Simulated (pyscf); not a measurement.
`[BH]=[PH]` + `[H][H]` -> `[PH3]` + `[BH]` [singlet] (concerted two-bond exchange; singlet surface; B–P, H–H broken, H–P, H–P formed). PySCF, gas phase, ωB97X-D3(BJ)/def2-SVP geometries. Energies in kcal/mol from the separated reactants.

```
level                   barrier  reaction energy
----------------------  -------  ---------------
ωB97X-D3(BJ)/def2-TZVP        ?                ?
PBE/def2-TZVP              66.0            +64.2
r²SCAN/def2-TZVP           69.2            +64.5
B3LYP-D3(BJ)/def2-TZVP     71.8            +57.0
ωB97M-D3(BJ)/def2-TZVP     76.7            +55.4
HF/def2-TZVP                  ?            +37.2
```

Q: Complete the blanks.

A: 
- ωB97X-D3(BJ)/def2-TZVP, barrier: 75.7
- ωB97X-D3(BJ)/def2-TZVP, reaction energy: +55.7
- HF/def2-TZVP, barrier: 86.4

The functionals in the table span 10.7 kcal/mol in this barrier, from PBE to ωB97M-D3(BJ)/def2-TZVP. On the product side the descent ends in an adduct with a B–P contact, 20.3 kcal/mol under the separated species and 40.4 kcal/mol under the saddle at ωB97X-D3(BJ)/def2-TZVP. What is counted as broken (B–P) persists as a longer contact in the product adduct; parting that adduct is a step of its own. One saddle was located; it need not be the lowest between these sides.
